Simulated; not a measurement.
System: C₅H₁₁O, net charge 0, doublet state. It need not be the lowest isomer of its formula. 
Structure (B3LYP-D3(BJ)/def2-TZVP minimum search):
SMILES: [CH2]CC[C@H](C)O
```xyz
17

C     -2.7709    -0.5215    -0.3973
C     -1.5723     0.0597     0.2560
C     -0.2921    -0.1005    -0.5660
C      0.9471     0.4499     0.1219
C      2.1850     0.3614    -0.7596
O      1.1223    -0.3025     1.3283
H     -3.7667    -0.2141    -0.1089
H     -2.6794    -1.3651    -1.0691
H     -1.4071    -0.4081     1.2377
H     -1.7413     1.1216     0.4721
H     -0.4097     0.4043    -1.5287
H     -0.1237    -1.1610    -0.7791
H      0.7653     1.5036     0.3792
H      3.0647     0.7486    -0.2389
H      2.0558     0.9463    -1.6727
H      2.3801    -0.6768    -1.0349
H      1.9026     0.0269     1.7863
```
Charge 0, spin multiplicity 2.


Property: enthalpy of formation at 298 K (from the atomisation energy, B3LYP-D3(BJ)/def2-TZVP harmonic zero-point and thermal terms from the program, and the atoms' enthalpies of formation in the G2/97 table; no spin-orbit terms, and no core term in the frozen-core levels), in eV. Correlated levels leave the core frozen unless marked. UHF or UKS for open shells. Spin-orbit coupling is left out. No relativistic terms. The coupled-cluster limit lacks core correlation, which all-electron functionals hold. Basis-set limits of correlation are two-point, X^-3; Hartree-Fock from the larger set. The bracket is a focal-point correction in the basis named.

| level | program | enthalpy of formation at 298 K (eV) |
|---|---|---|
| BLYP-D4/def2-TZVPD | unnamed code + dftd4 | -0.74 |
| BLYP/def2-TZVPD | unnamed code | -0.04 |
| r2SCAN/def2-TZVPD | unnamed code | -1.22 |
| B3LYP/def2-TZVPD | unnamed code | -0.54 |
| PBE0-D4/def2-TZVP | unnamed code + dftd4 | -1.48 |
| HSE06-D4/def2-TZVPD | unnamed code + dftd4 | -1.56 |
| RPA@PBE/cc-pVTZ | unnamed code | 3.29 |

**Question.** Estimate the value at RI-MP2/CBS(cc-pVTZ,cc-pVQZ)+[CCSD(T)-MP2]/cc-pVTZ as computed with an electronic-structure code.

**Answer.** -1.09 eV, so RPA@PBE/cc-pVTZ differs from it by 4.38 eV.
